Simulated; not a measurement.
Someone proposes this structure and relaxes it. C6H6 (intended: SMILES C1=CC2C1C=C2), flat, all ring bonds of one length, slightly longer.

```xyz
12

C     -1.5048    -0.7524     0.0000
C     -1.5048     0.7524     0.0000
C      0.0000     0.7524     0.0000
C      0.0000    -0.7524     0.0000
C      1.5048    -0.7524     0.0000
C      1.5048     0.7524     0.0000
H     -2.2717    -1.5193     0.0000
H     -2.2717     1.5193     0.0000
H      0.0000     1.8655     0.0000
H      0.0000    -1.8655     0.0000
H      2.2717    -1.5193     0.0000
H      2.2717     1.5193     0.0000
```
Charge 0, spin multiplicity 1.

The numbers are results of PBE0-D3(BJ)/def2-TZVP, restricted as run, not measurements.

After 8 energy evaluations the energy has fallen by 1255.5 kJ/mol and it rearranges, SMILES c1ccccc1. Against the intended bonding: No longer counted as bonds: C3–C4 (1.50 → 2.78 Å). The end point (D6h): minimum.

Final geometry:
Distances (Å): C1–C2 1.388, C1–C4 1.388, C1–H7 1.084, C2–C3 1.388, C2–H8 1.084, C3–C6 1.388, C3–H9 1.084, C4–C5 1.388, C4–H10 1.084, C5–C6 1.388, C5–H11 1.084, C6–H12 1.084; angles (°): C2–C1–C4 120.0, C2–C1–H7 120.0, C4–C1–H7 120.0, C1–C2–C3 120.0, C1–C2–H8 120.0, C3–C2–H8 120.0, C2–C3–C6 120.0, C2–C3–H9 120.0, C6–C3–H9 120.0, C1–C4–C5 120.0, C1–C4–H10 120.0, C5–C4–H10 120.0, C4–C5–C6 120.0, C4–C5–H11 120.0, C6–C5–H11 120.0, C3–C6–C5 120.0, C3–C6–H12 120.0, C5–C6–H12 120.0.

The intended structure (SMILES C1=CC2C1C=C2) lies 334.3 kJ/mol higher at this level. Bonds are judged by distance (1.2 times the sum of covalent radii, 1.32 for bridging hydrogen, 1.5 where pieces are held stiffly; atoms across a flat four-ring of two O, N, S or halogen bridges, and doubly bridged s-block atoms, are not joined).
